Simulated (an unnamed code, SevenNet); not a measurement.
Polycrystal shear modulus (GPa) of 30 elemental solids other than molecular ones, computed with the machine-learned potential SevenNet-l3i5 (trained on PBE and PBE+U data) and with r²SCAN in the unnamed code (PAW). The set holds measured phases with no doubt noted on the run or the magnetic state but for the caveats below. 5 more of the class have both values but aren't in it, for one of these reasons: built or high-temperature cells, doubts on the run or the magnetic state, unlike cells, values of zero, layered or molecular crystals. Solids without a value at one level (not run, failed, or a magnetic order lost), or held back for tests, aren't counted.

All rows, in order of the shift (worked out from unrounded values):

```csv
solid,SevenNet-l3i5,r²SCAN,shift (%)
bcc Ba,10.3,6.15,-41
fcc Pd,53.3,39.5,-26
fcc Sr,6.76,5.19,-23
hcp Sc,33.0,27.6,-16.4
fcc Pt,56.9,52.0,-8.5
fcc Ca,7.18,9.46,+32
fcc Ag,21.6,29.8,+38
diamond-structure Si,48.1,68.6,+42
diamond,380,549,+44
fcc Cu,40.2,59.2,+47
fcc Rh,102,164,+60
hcp Y,14.2,24.7,+74
hcp Zr,21.7,40.9,+88
fcc Ir,123,239,+95
fcc Al,17.6,35.5,+101
diamond-structure Ge,26.8,55.4,+106
body-centred tetragonal In,2.04,4.34,+112
double-hcp La,6.25,13.8,+120
hcp Mg,10.8,23.9,+120
fcc Au,9.66,22.7,+135
hcp Re,73.6,181,+147
hcp Os,114,281,+147
hcp Ru,84.8,210,+148
hcp Tc,53.7,146,+172
hcp Be,61.2,173,+182
hcp Ti,17.1,51.9,+203
hcp Zn,16.9,52.7,+211
hcp Tl,0.95,4.10,+331
fcc Pb,2.26,10.3,+356
hcp Cd,4.48,24.7,+450
```

The shift from SevenNet-l3i5 to r²SCAN has a median of +104 %, and eight in ten lie between -17.1 % and +223 %; r²SCAN is the larger in 25 of 30. Each level is at its own cell, so the shift holds the change of volume too.

The unnamed code's runs of these crystals have no spin polarisation. Meta-GGA and hybrid levels favour moments, which can bear on fcc Pd, hcp Sc, fcc Pt, hcp Ti, hcp Y, fcc Rh.

Spin–orbit coupling is left out, also for the solids with elements from indium on (body-centred tetragonal In, fcc Pt, hcp Os, bcc Ba, double-hcp La, hcp Tl, fcc Ir, hcp Re, fcc Pb, fcc Au); its size isn't shown.

Each level is taken at its own relaxed cell. The unnamed code's density-functional and Hartree–Fock values are scalar-relativistic unless marked +SOC, with PAW data made under PBE.

The unnamed code is a program for electronic structure.
